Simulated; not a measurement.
The input, for the program:

```yaml
crystal:
  periodic: [false, false, false]
  atoms:
    - {symbol: N, position_ang: [-0.022008, -0.000296, 0.000002]}
    - {symbol: H, position_ang: [1.373866, 0.018454, -0.000094]}
    - {symbol: H, position_ang: [-0.545930, 0.879651, -0.002760]}
    - {symbol: H, position_ang: [-0.522106, -0.893996, 0.002834]}
basis:
  gaussian: {orbitals: 6-31G}
total_charge: 1
magnetization: {spin_polarized: false, initial_magnetization: 2}
correlation: {active_space: {ras: {orbitals: [2, 2, 10], electrons: 6, max_holes: 3, max_particles: 3}, fixed_orbitals: true}}
accuracy: high
output: {forces: true}
```

```sh
$ dft run in.yaml --threads 1 --pin off --events-out ev --progress --plain --max-ram 2393MiB
```

**Question.** One thing in this input was set wrong on purpose, beside settings that are merely unusual. What is the gravest fault, and what does the program do?

**Answer.** Multiplicity of wrong parity. How the run ends: refused.
```
Error: a molecule whose nuclei and cores have a total charge of 10 cannot have a net charge of 1 together with 2 unpaired electrons
```

The run behind this (4 atoms in its input) lasted 0.03 s of wall time on one thread of Arm Neoverse V1. The host was shared, and the program was a development build.
